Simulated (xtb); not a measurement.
xtb input:

```bash
xtb mol.xyz --gfnff --opt tight --chrg 0 --uhf 0
```
mol.xyz:
```
3

N     -0.00000000    -0.00000000    -1.19434265
N     -0.00000000    -0.00000000    -0.07337328
O      0.00000000     0.00000000     1.10925144
```

Task: Predict the final energy.

Result: -0.60424 Eh (GFN-FF).
